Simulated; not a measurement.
# Loss of H2: C4H8F2 → C4H6F2 + H2

Species: C4H8F2 `CCC(F)CF`, singlet; C4H6F2 `C/C=C(\F)CF`, singlet; H2 (hydrogen), singlet. This is a balance of energies; it says nothing on the path, which may need atoms to shift.

Shapes, held fixed at every level: PBE0-D4/def2-TZVP. Flexible molecules stand in one conformer, not always the lowest. Programs: an electronic-structure code. The zero-point and thermal change to 298 K, harmonic and unscaled (PBE0-D4/def2-TZVP), is -28.4 kJ/mol.

```tsv
level	kind	ΔH(298 K) (kJ/mol)	less CCSD(T)/CBS estimate
HF/def2-TZVPP	Hartree–Fock	+124.3	-1.6
B3LYP-D4/def2-TZVPP	global hybrid	+113.1	-12.8
B2PLYP/def2-TZVPP	double hybrid	+117.0	-8.9
CCSD(T)/def2-SVP	coupled cluster or CI	+126.4	+0.5
CCSD(T)/def2-TZVPP	coupled cluster or CI	+124.8	-1.1
CCSD/def2-TZVPP	coupled cluster or CI	+129.2	+3.3
CCSD(T)/CBS estimate	coupled cluster or CI	+125.9	0.0
```

The highest level, CCSD(T)/CBS estimate, gives ΔH(298 K) = +125.9 kJ/mol; the levels span +113.1 to +129.2. The column of differences is taken from that level and isn't an error. No measured value is set beside it here. The CBS estimate extrapolates MP2 from def2-TZVPP and def2-QZVPP and adds CCSD(T) − MP2 in the triple-zeta set, cores frozen; for H2 it overshoots the exact energy by about 1 mEh.

Cost: 15 of the runs behind this (inputs of 2 to 14 atoms) took 0.1 s to 8.4 min of wall time each (median 4.7 s), on 2 to 4 threads of Intel Xeon 6975P-C (where recorded). Some hosts were shared, so the times are rough. The program was a development build.
